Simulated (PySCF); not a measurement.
# MnBr: EPR parameters, part 2 of 2

PySCF 2.14.0. Atoms count from 0. The steps go on from the part before.

### Step 8. EPR parameters: KT3/pcH-1 Br:dyall-v2z Mn:dyall-v2z (KT3; point nuclei), spin–orbit

The job: settings as JSON, then the geometry in Å.

```
{"job": {"kind": "hepr", "xc": "KT3", "basis": {"default": "pcH-1", "Br": "dyall-v2z", "Mn": "dyall-v2z"}, "rel": "so", "nucleus": "point"}, "charge": 0, "multiplicity": 7}
Mn     1.204305    -0.037144     0.004571
Br    -1.186861     0.008433    -0.016681
```

Level: KT3/pcH-1 Br:dyall-v2z Mn:dyall-v2z EPR parameters from three collinear SCF solutions, X2C with spin-orbit coupling, screened-nuclear two-electron part, point nuclei, gas phase.

Output:

```text
spin-free SCF
start: lowest of 4 solutions in x2c-SVPall, at 0.0000 0.0000 0.0000 0.0000 Eh above it
final grid: 26328 points
cycle   1  E = -3779.9912937362  dE = -5.448e-01  |g| = 7.857e+00  |ddm| = 3.740e-01
cycle   2  E = -3779.9799990867  dE =  1.129e-02  |g| = 3.420e-01  |ddm| = 1.510e-01
cycle   3  E = -3779.5120274868  dE =  4.680e-01  |g| = 1.251e+00  |ddm| = 7.167e-01
cycle   4  E = -3779.9806173563  dE = -4.686e-01  |g| = 2.191e-01  |ddm| = 7.501e-01
cycle   5  E = -3779.9966248091  dE = -1.601e-02  |g| = 3.799e-02  |ddm| = 2.059e-01
cycle   6  E = -3779.9968226417  dE = -1.978e-04  |g| = 1.717e-02  |ddm| = 2.925e-02
cycle   7  E = -3779.9969425447  dE = -1.199e-04  |g| = 2.623e-03  |ddm| = 1.509e-02
cycle   8  E = -3779.9969444080  dE = -1.863e-06  |g| = 8.589e-04  |ddm| = 2.977e-03
cycle   9  E = -3779.9969446851  dE = -2.771e-07  |g| = 1.415e-04  |ddm| = 9.694e-04
cycle  10  E = -3779.9969446944  dE = -9.286e-09  |g| = 8.113e-05  |ddm| = 2.786e-04
converged SCF energy = -3779.9969446944
two-component SCF, magnetisation along principal axis 1
cycle   1  E = -3779.9223713010  dE = -3.780e+03  |FDS-SDF| = 2.261e+01
cycle   2  E = -3780.0835369179  dE = -1.612e-01  |FDS-SDF| = 8.206e-03
cycle   3  E = -3780.0835347198  dE =  2.198e-06  |FDS-SDF| = 4.143e-03
cycle   4  E = -3780.0835292825  dE =  5.437e-06  |FDS-SDF| = 6.705e-03
cycle   5  E = -3780.0835375000  dE = -8.218e-06  |FDS-SDF| = 7.836e-04
cycle   6  E = -3780.0835375209  dE = -2.088e-08  |FDS-SDF| = 6.464e-05
converged, E = -3780.0835375209
two-component SCF, magnetisation along principal axis 2
cycle   1  E = -3779.9223713009  dE = -3.780e+03  |FDS-SDF| = 2.261e+01
cycle   2  E = -3780.0835625358  dE = -1.612e-01  |FDS-SDF| = 8.259e-03
cycle   3  E = -3780.0835587991  dE =  3.737e-06  |FDS-SDF| = 5.106e-03
cycle   4  E = -3780.0835528312  dE =  5.968e-06  |FDS-SDF| = 7.617e-03
cycle   5  E = -3780.0835633536  dE = -1.052e-05  |FDS-SDF| = 7.817e-04
cycle   6  E = -3780.0835633726  dE = -1.902e-08  |FDS-SDF| = 6.746e-05
converged, E = -3780.0835633726
two-component SCF, magnetisation along principal axis 3
cycle   1  E = -3779.9223713010  dE = -3.780e+03  |FDS-SDF| = 2.261e+01
cycle   2  E = -3780.0835625358  dE = -1.612e-01  |FDS-SDF| = 8.259e-03
cycle   3  E = -3780.0835587991  dE =  3.737e-06  |FDS-SDF| = 5.106e-03
cycle   4  E = -3780.0835528313  dE =  5.968e-06  |FDS-SDF| = 7.617e-03
cycle   5  E = -3780.0835633535  dE = -1.052e-05  |FDS-SDF| = 7.817e-04
cycle   6  E = -3780.0835633726  dE = -1.903e-08  |FDS-SDF| = 6.746e-05
converged, E = -3780.0835633726

g tensor 2.00194 2.00426 2.00426   isotropic 2.00349

Hyperfine (MHz)
atom isotope      a_iso        A1        A2        A3
  0   55Mn      424.00     418.35     418.35     435.32
  1   79Br       40.04      31.56      31.56      57.00

Field gradients (au) and densities at the nuclei (bohr^-3)
atom        Vxx        Vyy        Vzz        centre      nuclear mean
  0 Mn     0.6621     0.6621    -1.3243      12406.895      12406.895
  1 Br    -0.8015    -0.8017     1.6033      41411.733      41411.733
without picture change
  1 Br                           1.6554                     67972.363
```

Wall time 34 s (1 thread of Arm Neoverse N1, shared host).

Key values:

```
quantity   value
  g(iso)  2.0035
```

### Step 9. EPR parameters: BP86/pcH-1 Br:dyall-v2z Mn:dyall-v2z (no two-electron spin-orbit screening), spin–orbit

The job: settings as JSON, then the geometry in Å.

```
{"job": {"kind": "hepr", "xc": "BP86", "basis": {"default": "pcH-1", "Br": "dyall-v2z", "Mn": "dyall-v2z"}, "rel": "so", "snso": false}, "charge": 0, "multiplicity": 7}
Mn     1.204305    -0.037144     0.004571
Br    -1.186861     0.008433    -0.016681
```

Method: BP86/pcH-1 Br:dyall-v2z Mn:dyall-v2z EPR parameters from three collinear SCF solutions, X2C with spin-orbit coupling, one-electron part alone, Gaussian nuclei, gas phase.

Output:

```text
spin-free SCF
start: lowest of 4 solutions in x2c-SVPall, at 0.0000 0.0000 0.0000 0.0000 Eh above it
final grid: 26328 points
cycle   1  E = -3765.4527775708  dE = -5.372e-01  |g| = 1.910e+00  |ddm| = 3.492e-01
cycle   2  E = -3765.4426387813  dE =  1.014e-02  |g| = 2.633e-01  |ddm| = 1.353e-01
cycle   3  E = -3764.9558148266  dE =  4.868e-01  |g| = 1.263e+00  |ddm| = 6.930e-01
cycle   4  E = -3765.4458886652  dE = -4.901e-01  |g| = 1.763e-01  |ddm| = 7.034e-01
cycle   5  E = -3765.4552330657  dE = -9.344e-03  |g| = 4.355e-02  |ddm| = 1.670e-01
cycle   6  E = -3765.4557154008  dE = -4.823e-04  |g| = 1.499e-02  |ddm| = 2.542e-02
cycle   7  E = -3765.4558079827  dE = -9.258e-05  |g| = 2.171e-03  |ddm| = 1.126e-02
cycle   8  E = -3765.4558095381  dE = -1.555e-06  |g| = 5.864e-04  |ddm| = 2.394e-03
cycle   9  E = -3765.4558096946  dE = -1.565e-07  |g| = 1.115e-04  |ddm| = 7.191e-04
cycle  10  E = -3765.4558097029  dE = -8.267e-09  |g| = 3.450e-05  |ddm| = 1.696e-04
converged SCF energy = -3765.4558097029
two-component SCF, magnetisation along principal axis 1
cycle   1  E = -3765.3716517814  dE = -3.765e+03  |FDS-SDF| = 2.393e+01
cycle   2  E = -3765.5546234366  dE = -1.830e-01  |FDS-SDF| = 9.223e-03
cycle   3  E = -3765.5546184681  dE =  4.969e-06  |FDS-SDF| = 6.215e-03
cycle   4  E = -3765.5546070394  dE =  1.143e-05  |FDS-SDF| = 9.920e-03
cycle   5  E = -3765.5546242326  dE = -1.719e-05  |FDS-SDF| = 1.244e-03
cycle   6  E = -3765.5546243170  dE = -8.443e-08  |FDS-SDF| = 1.364e-04
cycle   7  E = -3765.5546243210  dE = -3.984e-09  |FDS-SDF| = 5.755e-05
converged, E = -3765.5546243210
two-component SCF, magnetisation along principal axis 2
cycle   1  E = -3765.3716517813  dE = -3.765e+03  |FDS-SDF| = 2.393e+01
cycle   2  E = -3765.5546922529  dE = -1.830e-01  |FDS-SDF| = 9.480e-03
cycle   3  E = -3765.5546765400  dE =  1.571e-05  |FDS-SDF| = 1.010e-02
cycle   4  E = -3765.5546737480  dE =  2.792e-06  |FDS-SDF| = 1.083e-02
cycle   5  E = -3765.5546941752  dE = -2.043e-05  |FDS-SDF| = 1.229e-03
cycle   6  E = -3765.5546942309  dE = -5.570e-08  |FDS-SDF| = 1.514e-04
cycle   7  E = -3765.5546942364  dE = -5.548e-09  |FDS-SDF| = 5.408e-05
converged, E = -3765.5546942364
two-component SCF, magnetisation along principal axis 3
cycle   1  E = -3765.3716517813  dE = -3.765e+03  |FDS-SDF| = 2.393e+01
cycle   2  E = -3765.5546922530  dE = -1.830e-01  |FDS-SDF| = 9.480e-03
cycle   3  E = -3765.5546765401  dE =  1.571e-05  |FDS-SDF| = 1.010e-02
cycle   4  E = -3765.5546737480  dE =  2.792e-06  |FDS-SDF| = 1.083e-02
cycle   5  E = -3765.5546941753  dE = -2.043e-05  |FDS-SDF| = 1.229e-03
cycle   6  E = -3765.5546942309  dE = -5.565e-08  |FDS-SDF| = 1.514e-04
cycle   7  E = -3765.5546942365  dE = -5.575e-09  |FDS-SDF| = 5.408e-05
converged, E = -3765.5546942365

g tensor 2.00165 2.00776 2.00776   isotropic 2.00572

Hyperfine (MHz)
atom isotope      a_iso        A1        A2        A3
  0   55Mn      491.47     486.96     486.96     500.50
  1   79Br       38.90      31.07      31.07      54.57

Field gradients (au) and densities at the nuclei (bohr^-3)
atom        Vxx        Vyy        Vzz        centre      nuclear mean
  0 Mn     0.6954     0.6954    -1.3909      12285.382      12280.858
  1 Br    -0.7195    -0.7197     1.4392      40883.737      40823.476
without picture change
  1 Br                           1.4857                     66363.767
```

Run time: 37 s. Hardware: 1 thread of Arm Neoverse N1, shared host.

From this job:

```
quantity   value
  g(iso)  2.0057
```

### Step 10. What came out

The summary covers parts 1 to 2.

| quantity | value |
| --- | --- |
| point group | Cinfv |
| rotational constants (main isotopes) | 2.73, 2.73 GHz |
| g(iso) (step 3, PBE/def2-TZVP Br:x2c-SVPall-s Mn:x2c-SVPall-2c in dichloromethane, spin–orbit) | 2.0048 |
| a(iso) (step 3, PBE/def2-TZVP Br:x2c-SVPall-s Mn:x2c-SVPall-2c in dichloromethane, spin–orbit) | 55Mn Mn0 699.4, 79Br Br1 62.3 MHz |
| g(iso) (step 5, B3LYP/x2c-TZVPall-2c (basis x2c-TZVPall-2c; solvent benzene) in benzene, spin–orbit) | 2.0021 |
| a(iso) (step 5, B3LYP/x2c-TZVPall-2c (basis x2c-TZVPall-2c; solvent benzene) in benzene, spin–orbit) | 55Mn Mn0 715.5, 79Br Br1 46.8 MHz |
| g(iso) (step 6, PBE0/pcSseg-2 Br:x2c-TZVPall-s Mn:x2c-SVPall-2c (PBE0; basis pcSseg-2 with x2c-TZVPall-s), spin–orbit) | 2.0018 |
| a(iso) (step 6, PBE0/pcSseg-2 Br:x2c-TZVPall-s Mn:x2c-SVPall-2c (PBE0; basis pcSseg-2 with x2c-TZVPall-s), spin–orbit) | 55Mn Mn0 657.1, 79Br Br1 44.2 MHz |
| g(iso) (step 8, KT3/pcH-1 Br:dyall-v2z Mn:dyall-v2z (KT3; point nuclei), spin–orbit) | 2.0035 |
| a(iso) (step 8, KT3/pcH-1 Br:dyall-v2z Mn:dyall-v2z (KT3; point nuclei), spin–orbit) | 55Mn Mn0 424.0, 79Br Br1 40.0 MHz |
| g(iso) (step 9, BP86/pcH-1 Br:dyall-v2z Mn:dyall-v2z (no two-electron spin-orbit screening), spin–orbit (one-electron part alone)) | 2.0057 |
| a(iso) (step 9, BP86/pcH-1 Br:dyall-v2z Mn:dyall-v2z (no two-electron spin-orbit screening), spin–orbit (one-electron part alone)) | 55Mn Mn0 491.5, 79Br Br1 38.9 MHz |
| runs | 1 failed, 0 ended on unsound input |

What this shows: The optimisation took 2 steps and gained 0.290 eV; among the close pairs (by a distance rule), Mn0–Br1 changed most, from 2.181 to 2.392 Å.
